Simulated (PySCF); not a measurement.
# SiHCl2 (SMILES Cl[SiH]Cl) at UCCSD(T)/STO-3G

Aim: the vertical ionisation energy of SiHCl2 at UCCSD(T)/STO-3G, from 2 runs. The job is set up through a Python script.

Program for the calculation: PySCF 2.14.0.

4 further runs of the same task are left out: 4 set aside as unsound or not needed.

## Step 1: Starting point

SiHCl2 has 4 atoms, charge 0, and is taken as a doublet. As SMILES, `Cl[SiH]Cl`. The coordinates come from a PBE0-D4/def2-TZVP relaxation.

Bond lengths: Cl1–Si2 2.047 Å, Si2–Cl3 2.047 Å, Si2–H4 1.488 Å. Angles: Cl1–Si2–Cl3 110.2°, Cl1–Si2–H4 108.0°, Cl3–Si2–H4 108.0°.

## Step 2: The energy at UCCSD(T)/STO-3G

calc.py reads:

```python
from pyscf import gto, scf, cc

mol = gto.Mole()
mol.atom = [
    ('Cl', (-1.646600, 0.177800, 0.889400)),
    ('Si', (0.187600, -0.414200, 0.200000)),
    ('Cl', (0.250900, -0.281300, -1.841700)),
    ('H', (1.208200, 0.517700, 0.752400)),
]
mol.basis = 'sto-3g'
mol.spin = 1
mol.verbose = 4
mol.max_memory = 1860
mol.build()

hf = scf.UHF(mol)
hf.conv_tol = 1e-10
hf.kernel()
if not hf.converged:
    hf = hf.newton().run(hf.mo_coeff, hf.mo_occ)

mycc = cc.CCSD(hf, frozen=15)
mycc.kernel()
e_t = mycc.ccsd_t()
etot = mycc.e_tot + e_t
print('Final energy', etot)
```

The run is started by

```console
$ OMP_NUM_THREADS=1 python calc.py
```

Output:

```text
PySCF version 2.14.0

[INPUT] num. atoms = 4
[INPUT] num. electrons = 49
[INPUT] charge = 0
[INPUT] spin (= nelec alpha-beta = 2S) = 1
[INPUT] symmetry False subgroup None
[INPUT] Mole.unit = angstrom
[INPUT] Symbol           X                Y                Z      unit          X                Y                Z       unit  Magmom
[INPUT]  1 Cl    -1.646600000000   0.177800000000   0.889400000000 AA   -3.111623036709   0.335993304948   1.680722415188 Bohr   0.0
[INPUT]  2 Si     0.187600000000  -0.414200000000   0.200000000000 AA    0.354512620968  -0.782724560795   0.377945224913 Bohr   0.0
[INPUT]  3 Cl     0.250900000000  -0.281300000000  -1.841700000000 AA    0.474132284653  -0.531579958840  -3.480308603611 Bohr   0.0
[INPUT]  4 H      1.208200000000   0.517700000000   0.752400000000 AA    2.283167103700   0.978311214687   1.421829936123 Bohr   0.0

nuclear repulsion = 179.837223242451
number of shells = 16
number of NR pGTOs = 84
number of NR cGTOs = 28
basis = sto-3g
ecp = {}

******** <class 'pyscf.scf.uhf.UHF'> ********
method = UHF
initial guess = minao
damping factor = 0
level_shift factor = 0
DIIS = <class 'pyscf.scf.diis.CDIIS'>
diis_start_cycle = 1
diis_space = 8
diis_damp = 0
SCF conv_tol = 1e-10
SCF conv_tol_grad = None
SCF max_cycles = 50
direct_scf = True
direct_scf_tol = 1e-13
number electrons alpha = 25  beta = 24
Set gradient conv threshold to 1e-05
init E= -1194.69963084905
[... the frontier-level lines of each cycle are left out ...]

cycle= 1 E= -1195.35063764986  delta_E= -0.651  |g|= 0.195  |ddm|= 1.79
cycle= 2 E= -1195.40064521109  delta_E= -0.05  |g|= 0.0449  |ddm|= 0.576
cycle= 3 E= -1195.40392037293  delta_E= -0.00328  |g|= 0.0191  |ddm|= 0.129
cycle= 4 E= -1195.40497443877  delta_E= -0.00105  |g|= 0.00673  |ddm|= 0.105
cycle= 5 E= -1195.4051130705  delta_E= -0.000139  |g|= 0.00328  |ddm|= 0.0348
cycle= 6 E= -1195.40514926607  delta_E= -3.62e-05  |g|= 0.000869  |ddm|= 0.0218
cycle= 7 E= -1195.40515155172  delta_E= -2.29e-06  |g|= 0.000201  |ddm|= 0.00495
cycle= 8 E= -1195.40515166857  delta_E= -1.17e-07  |g|= 5.8e-05  |ddm|= 0.00116
cycle= 9 E= -1195.40515167843  delta_E= -9.85e-09  |g|= 1.96e-05  |ddm|= 0.000305
cycle= 10 E= -1195.40515167969  delta_E= -1.27e-09  |g|= 5.24e-06  |ddm|= 0.000118
cycle= 11 E= -1195.40515167977  delta_E= -7.98e-11  |g|= 1.28e-06  |ddm|= 2.98e-05
Extra cycle  E= -1195.40515167978  delta_E= -3.87e-12  |g|= 6.51e-07  |ddm|= 3.78e-06
converged SCF energy = -1195.40515167978  <S^2> = 0.75186906  2S+1 = 2.0018682

******** <class 'pyscf.cc.uccsd.UCCSD'> ********
CC2 = 0
CCSD nocc = (np.int64(10), np.int64(9)), nmo = (13, 13)
frozen orbitals 15
max_cycle = 50
direct = 0
conv_tol = 1e-07
conv_tol_normt = 1e-06
diis_space = 6
diis_start_cycle = 0
diis_start_energy_diff = 1e+09
Init t2, MP2 energy = -0.0351920607277214
Init E_corr(UCCSD) = -0.0351920607282793
cycle = 1  E_corr(UCCSD) = -0.0433038686273353  dE = -0.0081118079  norm(t1,t2) = 0.0503948
cycle = 2  E_corr(UCCSD) = -0.0465509850687002  dE = -0.00324711644  norm(t1,t2) = 0.0191742
cycle = 3  E_corr(UCCSD) = -0.0485033455909789  dE = -0.00195236052  norm(t1,t2) = 0.00884933
cycle = 4  E_corr(UCCSD) = -0.0485366154233056  dE = -3.32698323e-05  norm(t1,t2) = 0.0021604
cycle = 5  E_corr(UCCSD) = -0.0485141735984578  dE = 2.24418248e-05  norm(t1,t2) = 0.00107718
cycle = 6  E_corr(UCCSD) = -0.0485204314642129  dE = -6.25786576e-06  norm(t1,t2) = 0.000271833
cycle = 7  E_corr(UCCSD) = -0.0485183456859594  dE = 2.08577825e-06  norm(t1,t2) = 7.32063e-05
cycle = 8  E_corr(UCCSD) = -0.0485187974521832  dE = -4.51766224e-07  norm(t1,t2) = 3.12659e-05
cycle = 9  E_corr(UCCSD) = -0.0485187224703355  dE = 7.49818477e-08  norm(t1,t2) = 1.37229e-05
cycle = 10  E_corr(UCCSD) = -0.0485188039046105  dE = -8.1434275e-08  norm(t1,t2) = 4.63857e-06
cycle = 11  E_corr(UCCSD) = -0.0485187738074546  dE = 3.00971558e-08  norm(t1,t2) = 1.51149e-06
cycle = 12  E_corr(UCCSD) = -0.0485187427658115  dE = 3.10416431e-08  norm(t1,t2) = 6.15888e-07
UCCSD converged
E(UCCSD) = -1195.453670422541  E_corr = -0.04851874276581151
UCCSD(T) correction = -0.0011746681318782
Final energy -1195.454845090673
```

Wall time 0.78 s (1 thread of Arm Neoverse V1, shared host); peak memory 0.1 GiB.

## Step 3: The singlet cation

calc.py reads:

```python
from pyscf import gto, cc

mol = gto.Mole()
mol.atom = [
    ('Cl', (-1.646600, 0.177800, 0.889400)),
    ('Si', (0.187600, -0.414200, 0.200000)),
    ('Cl', (0.250900, -0.281300, -1.841700)),
    ('H', (1.208200, 0.517700, 0.752400)),
]
mol.spin = 0
mol.charge = 1
mol.max_memory = 1860
mol.verbose = 3
mol.basis = 'sto-3g'
mol.build()

mf = mol.RHF()
mf.conv_tol = 1e-10
mf.kernel()
if not mf.converged:
    mf = mf.newton().run(mf.mo_coeff, mf.mo_occ)

mycc = cc.CCSD(mf, frozen=15)
mycc.kernel()
e_t = mycc.ccsd_t()
e_tot = mycc.e_tot + e_t
print('E(%s) = %.9f' % ('CCSD(T)', e_tot))
```

The run is started by

```console
$ OMP_NUM_THREADS=1 python calc.py
```

Output:

```text
converged SCF energy = -1195.12242536153
E(CCSD) = -1195.203429848995  E_corr = -0.08100448746403199
CCSD(T) correction = -0.0044457629935723
E(CCSD(T)) = -1195.207875612
```

It took 0.84 s on 1 thread of Arm Neoverse V1, shared host; peak memory 0.12 GiB.

## Step 4: Results

At UCCSD(T)/STO-3G, 15 core orbitals frozen:

```
                                                                  quantity           value
                                              doublet SiHCl2: total energy  -1195.45485 Eh
                      doublet SiHCl2: dipole moment (Hartree–Fock density)          3.21 D
doublet SiHCl2: HOMO energy (Hartree–Fock orbitals) (highest over α and β)        -8.19 eV
 doublet SiHCl2: LUMO energy (Hartree–Fock orbitals) (lowest over α and β)         3.44 eV
              doublet SiHCl2: correlation energy (15 core orbitals frozen)       -49.7 mEh
                                            doublet SiHCl2: (T) correction       -1.17 mEh
                         doublet SiHCl2: ⟨S²⟩ of the reference determinant           0.752
                                             doublet SiHCl2: T1 diagnostic           0.009
                                              singlet cation: total energy  -1195.20788 Eh
                       singlet cation: HOMO energy (Hartree–Fock orbitals)       -17.88 eV
                       singlet cation: LUMO energy (Hartree–Fock orbitals)        -6.91 eV
                     singlet cation: HOMO–LUMO gap (Hartree–Fock orbitals)        10.97 eV
              singlet cation: correlation energy (15 core orbitals frozen)       -85.5 mEh
                                            singlet cation: (T) correction       -4.45 mEh
                                             singlet cation: T1 diagnostic           0.024
                        vertical ionisation energy (to the singlet cation)        6.720 eV
```

In words: Removing an electron at fixed nuclei costs 6.72 eV (648 kJ/mol). Only the singlet of the ionised species was computed; a triplet could lie lower. In a minimal basis such a difference can be off by several eV, whatever the method. Mulliken charges (doublet SiHCl2) of the mean-field density run from -0.36 on Cl1 to +0.82 on Si2. The triples (doublet SiHCl2) make up 2.4 % of the correlation energy. The T1 diagnostic (singlet cation) of 0.024 is above the customary mark for such species, so a single reference may not serve.
